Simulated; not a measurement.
Input (CAM-B3LYP/def2-TZVPD):

Input:
```yaml
crystal:
  periodic: [false, false, false]
  atoms:
    - {symbol: S, position_ang: [0.00049414, 0.06450114, 1.16622654]}
    - {symbol: C, position_ang: [-0.00143610, 1.37701627, 0.02005522]}
    - {symbol: C, position_ang: [0.00130320, -1.23742310, 0.00830037]}
    - {symbol: C, position_ang: [-0.00137378, 0.74802200, -1.22132953]}
    - {symbol: C, position_ang: [0.00011948, -0.68488477, -1.24455526]}
    - {symbol: H, position_ang: [0.00253092, -2.28684857, 0.26962575]}
    - {symbol: H, position_ang: [-0.00241967, 1.31834414, -2.14933417]}
    - {symbol: H, position_ang: [0.00030568, -1.27989620, -2.15474108]}
basis:
  gaussian:
    orbitals: def2-TZVPD
hamiltonian:
  xc: {name: CAM-B3LYP}
total_charge: -1
output: {forces: true}
```

End of the output:

```
WARN dft: RAYON_NUM_THREADS=4 ignored (pool sized by the plan → 4); use --threads N
Functional definition: CAM-B3LYP
integrals: 0.17 GiB planned
1145 factors; their error is unknown
integrals: 0.21 GiB planned
425 factors; integrals over basis functions are off by at most 3.2e-5 eV
mean field: 1.66 GiB planned
mean field evaluation 1: about -15026.7106 eV, gradient 4.0e1 eV
mean field evaluation 2: about -15023.7791 eV, gradient 5.2e1 eV
mean field evaluation 4: about -15030.7883 eV, gradient 4.0e0 eV
mean field evaluation 8: about -15030.8259 eV, gradient 1.0e-1 eV
mean field evaluation 16: about -15030.8349 eV, gradient 5.9e-4 eV
mean field -15030.83494267 eV, -552.3729958774 hartree, gradient 4.0e-5 eV, S^2 0.000000; 0 other end points of the search recorded, 0 dependent functions left out
the calculation of the forces begins
reference -15030.83507557 eV, -552.3730007611 hartree; 22, 22 occupied and 199, 199 virtual orbitals, 1145 factors
Total energy: -15030.83507557 eV, -552.3730007611 hartree
Atom 0 at     0.000494     0.064501     1.166227 Å, force    -0.000154    -0.021493    -0.367190 eV/Å
Atom 1 at    -0.001436     1.377016     0.020055 Å, force     0.000409    -0.462212    -0.157332 eV/Å
Atom 2 at     0.001303    -1.237423     0.008300 Å, force    -0.000500     0.386741    -0.195015 eV/Å
Atom 3 at    -0.001374     0.748022    -1.221330 Å, force     0.000061     0.052911     0.242106 eV/Å
Atom 4 at     0.000119    -0.684885    -1.244555 Å, force     0.000198    -0.019990     0.368261 eV/Å
Atom 5 at     0.002531    -2.286849     0.269626 Å, force    -0.000051     0.053671     0.010860 eV/Å
Atom 6 at    -0.002420     1.318344    -2.149334 Å, force     0.000052    -0.024794     0.054619 eV/Å
Atom 7 at     0.000306    -1.279896    -2.154741 Å, force    -0.000016     0.035165     0.043691 eV/Å
Dipole moment:     0.000867    -0.903275    -0.168569 e Å
```
